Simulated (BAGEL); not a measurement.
# C3HN+ (SMILES [CH+]=[C]C#N) at ROHF/6-31G(d) (density fitting with qzvpp-jkfit, spherical functions)

Aim: the vertical electron affinity of C3HN+ at ROHF/6-31G* (density fitting with qzvpp-jkfit, spherical functions), from 2 runs. 

Program for the calculation: BAGEL 1.2.2.

9 further runs of the same task are left out: 8 that didn't finish, 1 set aside as unsound or not needed.

## Step 1: The system as given

C3HN+ has 5 atoms, charge +1, and is taken as a doublet. SMILES: `[CH+]=[C]C#N`. The shape is that of a GFN2-xTB optimisation.

Bond lengths: C1–C2 1.225 Å, C2–C3 1.354 Å, C3–N4 1.150 Å, C1–H5 1.070 Å. Angles: C1–C2–C3 179.6°, C2–C3–N4 178.0°, C2–C1–H5 179.1°.

## Step 2: A single-point energy at ROHF/6-31G(d) (density fitting with qzvpp-jkfit, spherical functions)

Input file job.json:

```json
{ "bagel" : [

{
  "title" : "molecule",
  "basis" : "6-31gs.json",
  "df_basis" : "qzvpp-jkfit",
  "angstrom" : true,
  "geometry" : [
    { "atom" : "C", "xyz" : [   -0.469000,    1.146180,   -0.370260 ] },
    { "atom" : "C", "xyz" : [   -0.031310,    0.059150,   -0.012640 ] },
    { "atom" : "C", "xyz" : [    0.459660,   -1.141590,    0.375610 ] },
    { "atom" : "N", "xyz" : [    0.905610,   -2.157750,    0.678870 ] },
    { "atom" : "H", "xyz" : [   -0.864950,    2.094010,   -0.671570 ] }
  ]
},
{
  "title" : "rohf",
  "charge" : 1,
  "nopen" : 1
},
{
  "title" : "print",
  "file" : "orbitals.molden",
  "orbitals" : true
}

]}
```

The basis set 6-31G* is read from a file made from the Basis Set Exchange's data (not shown).

Started as:

```console
$ BAGEL_NUM_THREADS=1 BAGEL job.json > job.out
```

The log of the run:

```text
* using 1 threads per process

  ===============================================================
  ===============================================================

  *** Geometry ***

  { "atom" : "C", "xyz" : [     -0.886282,      2.165966,     -0.699690 ] },
  { "atom" : "C", "xyz" : [     -0.059167,      0.111777,     -0.023886 ] },
  { "atom" : "C", "xyz" : [      0.868632,     -2.157292,      0.709800 ] },
  { "atom" : "N", "xyz" : [      1.711355,     -4.077557,      1.282878 ] },
  { "atom" : "H", "xyz" : [     -1.634519,      3.957105,     -1.269083 ] },

  Number of auxiliary basis functions:      320

  Since a DF basis is specified, we compute 2- and 3-index integrals:
    o Being stored without compression. Storage requirement is 0.009 GB

  Number of basis functions:       58
  Number of electrons      :       26

    * METHOD: MOLECULE                             0.08

  *** Open-shell HF ***

  === Nuclear Repulsion ===
    77.1497088782

      * DIIS with orbital gradients will be used.

  === ROHF iteration (6-31gs.json) ===
      0       -167.93850407          0.05820487           0.03
      1       -167.97479222          0.05905737           0.03
      2       -167.96182350          0.06071862           0.03
      3       -168.15888940          0.00429214           0.03
      4       -168.15959690          0.00199667           0.03
      5       -168.16017863          0.00082627           0.03
      6       -168.16041348          0.00054461           0.03
      7       -168.16054777          0.00031598           0.03
      8       -168.16061068          0.00016810           0.03
      9       -168.16066680          0.00008763           0.03
     10       -168.16068745          0.00006500           0.03
     11       -168.16068827          0.00002517           0.03
     12       -168.16069038          0.00001204           0.03
     13       -168.16069284          0.00000716           0.03
     14       -168.16069279          0.00000433           0.03
     15       -168.16069345          0.00000202           0.03
     16       -168.16069336          0.00000114           0.03
     17       -168.16069322          0.00000050           0.03
     18       -168.16069325          0.00000023           0.03
     19       -168.16069322          0.00000009           0.03
     20       -168.16069322          0.00000004           0.03
     21       -168.16069322          0.00000001           0.03
     22       -168.16069322          0.00000001           0.03
    * SCF iteration converged.

    * S^2 (ROHF) is 0.7500

    * Permanent dipole moment:
           (    0.954288,    -2.285208,     0.723385) a.u.

    * METHOD: ROHF                                 0.81

    * METHOD: PRINT                                0.01

  ===============================================================
```

Wall time 1.1 s (1 thread of Arm Neoverse V2, shared host).

## Step 3: Singlet neutral C3HN

Input file input.json:

```json
{ "bagel": [

{
  "title": "molecule",
  "basis": "6-31gs.json",
  "df_basis": "qzvpp-jkfit",
  "angstrom": "true",
  "geometry": [
    { "atom": "C", "xyz": [   -0.469000,    1.146180,   -0.370260 ] },
    { "atom": "C", "xyz": [   -0.031310,    0.059150,   -0.012640 ] },
    { "atom": "C", "xyz": [    0.459660,   -1.141590,    0.375610 ] },
    { "atom": "N", "xyz": [    0.905610,   -2.157750,    0.678870 ] },
    { "atom": "H", "xyz": [   -0.864950,    2.094010,   -0.671570 ] }
  ]
},
{
  "title": "hf"
},
{
  "title": "print",
  "file": "orbitals.molden",
  "orbitals": "true"
}

]}
```

The basis set 6-31G* is read from a file made from the Basis Set Exchange's data (not shown).

Started as:

```console
$ BAGEL_NUM_THREADS=1 BAGEL input.json > input.out
```

The log of the run:

```text
* using 1 threads per process

  ===============================================================
  ===============================================================

  *** Geometry ***

  { "atom" : "C", "xyz" : [     -0.886282,      2.165966,     -0.699690 ] },
  { "atom" : "C", "xyz" : [     -0.059167,      0.111777,     -0.023886 ] },
  { "atom" : "C", "xyz" : [      0.868632,     -2.157292,      0.709800 ] },
  { "atom" : "N", "xyz" : [      1.711355,     -4.077557,      1.282878 ] },
  { "atom" : "H", "xyz" : [     -1.634519,      3.957105,     -1.269083 ] },

  Number of auxiliary basis functions:      320

  Since a DF basis is specified, we compute 2- and 3-index integrals:
    o Being stored without compression. Storage requirement is 0.009 GB

  Number of basis functions:       58
  Number of electrons      :       26

    * METHOD: MOLECULE                             0.08

  *** RHF ***

  === Nuclear Repulsion ===
    77.1497088782

      * DIIS with orbital gradients will be used.

  === RHF iteration (6-31gs.json) ===
      0       -168.36654218          0.02579875           0.02
      1       -168.43383585          0.02312873           0.02
      2       -168.54031821          0.00301083           0.02
      3       -168.54287242          0.00135271           0.02
      4       -168.54325931          0.00035902           0.02
      5       -168.54329616          0.00010423           0.02
      6       -168.54329999          0.00003305           0.02
      7       -168.54330037          0.00000761           0.02
      8       -168.54330038          0.00000355           0.02
      9       -168.54330038          0.00000126           0.02
     10       -168.54330038          0.00000035           0.02
     11       -168.54330038          0.00000012           0.02
     12       -168.54330038          0.00000007           0.02
     13       -168.54330038          0.00000004           0.02
     14       -168.54330038          0.00000002           0.02
     15       -168.54330038          0.00000001           0.02
    * SCF iteration converged.

    * Permanent dipole moment:
           (    0.619108,    -1.460423,     0.454824) a.u.

    * METHOD: HF                                   0.33

    * METHOD: PRINT                                0.01

  ===============================================================
```

It took 0.58 s on 1 thread of Arm Neoverse V2, shared host.

## Step 4: Summary of results

At ROHF/6-31G* (density fitting with qzvpp-jkfit, spherical functions):

```
                                           quantity          value
                        doublet C3HN+: total energy  -168.16069 Eh
                                doublet C3HN+: ⟨S²⟩          0.750
                 singlet neutral C3HN: total energy  -168.54330 Eh
                singlet neutral C3HN: dipole moment         4.19 D
                  singlet neutral C3HN: HOMO energy      -11.34 eV
                  singlet neutral C3HN: LUMO energy        2.59 eV
                singlet neutral C3HN: HOMO–LUMO gap       13.93 eV
vertical electron affinity (to the singlet neutral)      10.411 eV
```

In words: At fixed nuclei the extra electron is bound by 10.41 eV (240 kcal/mol).
